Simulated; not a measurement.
input.yaml

```yaml
crystal:
  periodic: [false, false, false]
  atoms:
    - { symbol: B, position_ang: [-0.045577, 0.000306, -0.027173] }
    - { symbol: Cl, position_ang: [-0.030416, 0.000475, 2.185419] }
    - { symbol: H, position_ang: [1.028447, -0.000269, -0.564268] }
    - { symbol: Cl, position_ang: [-1.545625, -0.00016, -0.873151] }
    - { symbol: H, position_ang: [0.012872, -0.000353, 3.644173] }
magnetization:
  spin_polarized: true
  initial_magnetization: 1
basis:
  gaussian: { orbitals: def2-SVP }
hamiltonian:
  xc: b3lyp
  dispersion: d4
md:
  timestep: 0.5
  n_steps: 200
  ensemble: nve
  temperature: 300.0
  initial_velocities: maxwell_boltzmann
  seed: 2992
```

Launched with:

```bash
$ dft run input.yaml --threads 2 --pin off --max-ram 3072MiB --backend cpu --events-out ev --progress --plain --runs-dir out
```

Hardware: 2 threads of Arm Neoverse V1 (shared host).

Question: Roughly how long does this run take, and how much memory?

Answer: 4.4 min, with a peak of 0.14 GiB, for 201 ionic steps.
